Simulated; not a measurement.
System: rutile PbO2. Method: PBE (plane waves, PAW).

Run with plane-wave cutoff 500 eV, 14×6×1 k mesh (along the axes of the cell as run), Fermi–Dirac smearing 0.05 eV, scalar-relativistic PAW data made under PBE.

**Question.** Give the computed surface energy of the (110) face and work function of the (110) face.

**Answer.** 
- surface energy of the (110) face = 0.56 J/m²
- work function of the (110) face = 7.34 eV

The slab of 24 atoms is relaxed and unreconstructed.

Spin–orbit coupling is not included; it can shift volumes and moduli of such heavy elements.

The result took roughly 40 core-minutes.
